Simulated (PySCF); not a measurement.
Lewis adducts of B(CH3)3. Isolated molecules, 0 K electronic values unless said otherwise. One relaxed conformer stands for each flexible species; it need not be the lowest. Strings in code marks are SMILES.

Computed with B3LYP-D3(BJ)/def2-TZVP // B3LYP-D3(BJ)/def2-SVP (PySCF). All candidates: neutral, multiplicity 1. B3LYP has the VWN-RPA correlation part, as in Gaussian. Delta-SCF ions had no search for a lower state. 

vertical ionisation energy (Delta-SCF): 11.03 eV
HOMO–LUMO gap: 8.03 eV
HOMO: -7.45 eV

Q: Say which member has these values.
(A) `c1ccncc1`
(B) `COC`
(C) [B(CH3)3(CH3OH)]
(D) `N`

A: D, `N`. The others give `COC`: 9.95 eV, 8.22 eV, -7.21 eV; `c1ccncc1`: 9.50 eV, 6.10 eV, -7.16 eV; [B(CH3)3(CH3OH)]: 9.59 eV, 7.42 eV, -7.44 eV
